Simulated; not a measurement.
Relaxing ScPt

Method: DFT PBE, scalar-relativistic, plane waves, PAW. Cutoff 420 eV, Γ-centred k mesh, Gaussian smearing, no spin polarisation in the final step.

The start puts ScPt on the rock salt structure type (Fm-3m, No. 225), with Sc in place of Na, Pt in place of Cl, at a guessed volume.

```yaml
crystal:
  lattice:
    - [0.00000, 2.60295, 2.60295]
    - [2.60295, 0.00000, 2.60295]
    - [2.60295, 2.60295, 0.00000]
  atoms:
    - { symbol: Sc, position: [0.00000, 0.00000, 0.00000] }
    - { symbol: Pt, position: [0.50000, 0.50000, 0.50000] }
```

Cell and atoms relax at zero pressure; the relaxation can't lower the symmetry of the start. After a coarse first stage the cell is made exact in the group found at 0.06 Å.

Formation energies are uncorrected and refer to the elements' standard structures at the same level.

Which crystal results?

It keeps Fm-3m (No. 225). The result has the rock salt structure. Conventional cell: a = 5.449 Å. Sc is coordinated by 6 Pt at 2.72 Å; Pt has 6 Sc at 2.72 Å.

```
Sc Pt
1.0
     0.00000    2.72461    2.72461
     2.72461    0.00000    2.72461
     2.72461    2.72461    0.00000
Sc Pt
1 1
Direct
  0.00000 0.00000 0.00000
  0.50000 0.50000 0.50000
```

What are its volume, energy, density and gap?

The volume per atom is 20.23 Å³, the density is 9.85 g/cm³ and the energy over the elements is -0.95 eV/atom. The gap on the 18×18×18 mesh is 0 eV (a metal).

The final run used a 18×18×18 mesh on its 2-atom cell and 0.10 eV smearing. The k mesh leaves about 4 meV/atom of noise in metals. Spin–orbit coupling is left out. A structure relaxed within its symmetry needn't be a true minimum.

Cost: 3 runs of about 0.31 core-minutes in all, on Arm Neoverse V2 (shared hosts).